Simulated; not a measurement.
## What each rung costs, and what it gives

The pair of HCl (SMILES Cl, atoms 1–2) and C₃H₆ (SMILES C1CC1, atoms 3–11), both closed shells, in one local arrangement (a lower one may exist), relaxed at PBE0-D4/def2-TZVP:

Cl1  (0.878, 1.234, -2.938)
H2  (0.535, 0.751, -1.791)
C3  (-0.336, 0.609, 0.334)
C4  (0.249, -0.729, -0.052)
C5  (-0.382, -0.540, 1.289)
H6  (0.347, 1.421, 0.552)
H7  (-1.263, 0.916, -0.134)
H8  (1.327, -0.821, -0.096)
H9  (-0.282, -1.327, -0.783)
H10  (-1.341, -1.011, 1.466)
H11  (0.268, -0.505, 2.153)
(Å)

Interaction energies are counterpoise-corrected; the time is that of the whole pair.

Computed with an electronic-structure code (basis: as named in each row); correlated methods freeze the cores. B3LYP uses VWN-RPA correlation. Extrapolation: Hartree–Fock as exp(−7.88 √X), correlation as X^−2.97.

Times are rough, for one single point on 4 threads of a shared host (Arm Neoverse V1).

The estimate by CCSD(T) at an estimated basis limit (MP2 extrapolated from triple and quadruple zeta, plus CCSD(T) − MP2 in triple zeta) is -0.142 eV.

| method | basis | time (s) | interaction energy (eV) | method less estimate |
| --- | --- | --- | --- | --- |
| HF | STO-3G | under 1 | 0.044 | 0.186 |
| PBE-D4 | STO-3G | under 1 | -0.127 | 0.015 |
| SPW92 | def2-SVP | under 1 | -0.218 | -0.076 |
| B3LYP-D4 | 6-31G | under 1 | -0.161 | -0.020 |
| PBE-D4 | def2-SVP | under 1 | -0.135 | 0.007 |
| PBE0-D4 | def2-SVP | under 1 | -0.128 | 0.014 |
| PBE-D4 | def2-TZVPPD | 2 | -0.164 | -0.023 |
| revPBE-D4 | def2-TZVPPD | 2 | -0.143 | -0.001 |
| CCSD(T) | def2-SVP | 2 | -0.025 | 0.117 |
| BLYP-D4 | def2-TZVPPD | 3 | -0.130 | 0.012 |
| PBE0-D4 | def2-TZVPPD | 3 | -0.157 | -0.015 |
| HSE06-D4 | def2-TZVPPD | 3 | -0.156 | -0.014 |
| wB97M-V | def2-SVP | 3 | -0.098 | 0.044 |
| B3LYP-D4 | def2-TZVPPD | 3 | -0.135 | 0.007 |
| r2SCAN-D4 | def2-TZVPPD | 4 | -0.166 | -0.025 |
| B2PLYP | def2-TZVPPD | 6 | -0.097 | 0.045 |
| wB97X-V | def2-TZVPPD | 8 | -0.135 | 0.007 |
| wB97M-V | def2-TZVPPD | 8 | -0.137 | 0.005 |
| B97M-V | def2-TZVPPD | 10 | -0.140 | 0.002 |
| MP2 | def2-QZVPPD | 27 | -0.161 | -0.019 |
| CCSD(T) | def2-TZVPPD | 170 | -0.124 | 0.018 |

The T1 diagnostic stays at or below 0.008.
